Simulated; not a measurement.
Input file:

```yaml
crystal:
  periodic: [false, false, false]
  atoms:
    - {symbol: Ge, position_ang: [0.000000, 0.000000, 0.000000]}
    - {symbol: O, position_ang: [0.000000, 0.000000, 1.850446]}
basis:
  gaussian: {orbitals: cc-pVDZ}
magnetization: {spin_polarized: false, initial_magnetization: 2}
correlation: {active_space: {window: {electrons: 4, orbitals: 4}, states: [{multiplicity: 3, weights: [1, 1]}], root: 5}}
```

```sh
$ dft run in.yaml --threads 1 --pin off --events-out ev --progress --plain --max-ram 2393MiB
```

One thing in this input was set wrong on purpose, beside settings that are merely unusual. What is the gravest fault, and what does the program do?

Root beyond the states. How the run ends: refused.
```
Error: the active space averages no state 5, counted from zero
```

Time and hardware: the calculation behind this (2 atoms in its input) lasted 0.03 s of wall time on one thread of Arm Neoverse V1. The host was shared with other jobs. The program was a development build.
